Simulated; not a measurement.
Input file:

```yaml
crystal:
  periodic: [false, false, false]
  atoms:
    - {symbol: C, position_ang: [0.000000, 0.000000, 0.000000]}
    - {symbol: P, position_ang: [0.000000, 0.000000, 1.390000]}
basis:
  gaussian: {orbitals: 6-31G}
magnetization: {spin_polarized: false, initial_magnetization: 1}
correlation: {method: fci, electrons: outside_noble_gas}
```

```sh
$ dft run in.yaml --threads 1 --pin off --events-out ev --progress --plain --max-ram 2393MiB
```

Log:

```
455 factors; integrals over basis functions are off by at most 4.5e-8 eV
mean field evaluation 1: about -10293.8050 eV, gradient 1.1e1 eV
mean field evaluation 2: about -10293.8126 eV, gradient 1.1e1 eV
mean field evaluation 4: about -10294.8762 eV, gradient 3.2e0 eV
mean field evaluation 8: about -10295.0696 eV, gradient 9.3e-2 eV
mean field evaluation 16: about -10293.1621 eV, gradient 3.4e-2 eV
mean field evaluation 32: about -10291.8243 eV, gradient 3.0e1 eV
mean field -10295.06963479 eV, -378.3368308298 hartree, gradient 8.8e-7 eV, S^2 0.750000; 4 other end points of the search recorded, 0 dependent functions left out
mean field evaluation 64: about -10294.9118 eV, gradient 4.9e0 eV
determinant -10295.06963479 eV, -378.3368308298 hartree, with singles and doubles -10299.23896760 eV, -378.4900509842 hartree
determinant -10293.16206899 eV, -378.2667290797 hartree, with singles and doubles -10296.60862652 eV, -378.3933877326 hartree
6 core orbitals not correlated: weight in the atoms' cores, before any rotation towards them, 1.000 or more for the frozen orbitals, at most 0.000 for the correlated occupied ones
reference -10295.06963479 eV, -378.3368308298 hartree; 5, 4 occupied and 11, 12 virtual orbitals, 455 factors
state -10299.42596200 eV, -378.4969229017 hartree
Total energy: -10299.42596200 eV, -378.4969229017 hartree
```

Ran on 1 thread of AMD EPYC 9B14, shared host: 16 s wall, 0.29 GiB peak host memory.
